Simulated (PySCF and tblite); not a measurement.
The numbers below are computed, except where a source is named.
2-methoxyethanol, C3H8O2, numbered as in [CH3:1][O:2][CH2:3][CH2:4][OH:5].

The ensemble was built from 150 distance-geometry starts (ETKDG and KDG, MMFF94s, GFN2-xTB) and rests on PBE0-D3(BJ)/def2-SVP geometries. Energies: CAM-B3LYP-D3(BJ)/def2-TZVP, with GFN2-xTB thermal terms (modes under about 100 cm⁻¹ blended into free rotors). Symmetry numbers and mirror images are counted. Conformers within 3 kcal/mol (GFN2-xTB free energy) were kept, 8 at most. GIAO shieldings: B3LYP/pcSseg-2. Shifts are against TMS (¹H), TMS (¹³C) at the same level. (PySCF 2.14, tblite 0.8.)

Torsions listed: C1–O2–C3–C4, O2–C3–C4–O5, C3–C4–O5–H5. Of a mirror pair one member is shown.

| conformer | shape | symmetry | E(GFN2) kcal/mol | E(DFT) kcal/mol |
| --- | --- | --- | --- | --- |
| 1 | 174°, -58°, 48° | C1 (pair) | 0.00 | 0.00 |
| 2 | 82°, 53°, -40° | C1 (pair) | 0.32 | 1.51 |
| 3 | -178°, 180°, 68° | C1 (pair) | 1.48 | 2.80 |
| 4 | -82°, 73°, -169° | C1 (pair) | 2.78 | 3.27 |
| 5 | 77°, -70°, -62° | C1 (pair) | 1.78 | 3.63 |

Not shown: 3 more, 0.3 % in all.

(1) How much do the weights at 298.15 K and the averaged shift of C4 depend on how the conformers are weighted?

For its torsions the set is small; conformers may be missing.

Results:

(1) 
| weighting | 1 (%) | 2 (%) | 3 (%) | 4 (%) | 5 (%) | δ (ppm) | rms dipole (D) |
| --- | --- | --- | --- | --- | --- | --- | --- |
| DFT energy with thermal terms, symmetry and mirror images (full scheme) | 91 | 7 | 1 | 0 | 0 | 66.8 | 2.44 |
| DFT energy with symmetry and mirror images | 91 | 7 | 1 | 0 | 0 | 66.8 | 2.44 |
| bare DFT energy | 91 | 7 | 1 | 0 | 0 | 66.8 | 2.44 |
| GFN2-xTB energy with symmetry and mirror images | 51 | 30 | 4 | 0 | 3 | 65.4 | 2.31 |
| GFN2-xTB free energy | 50 | 27 | 7 | 1 | 2 | 65.6 | 2.28 |
| leading conformer alone | 100 | 0 | 0 | 0 | 0 | 67.2 | 2.45 |
| equal weights | 12 | 12 | 12 | 12 | 12 | 67.5 | 2.00 |
| full scheme, search stopped after three starts | 98 | 0 | 1 | 1 | 0 | 67.2 | 2.44 |

The largest departure from the full scheme, 1.4 ppm, comes with: GFN2-xTB energy with symmetry and mirror images.

Cost: the calculation behind this (13 atoms in its input) needed 6.8 min of wall time on one thread of Arm Neoverse V1. The host was shared, so the time is rough.
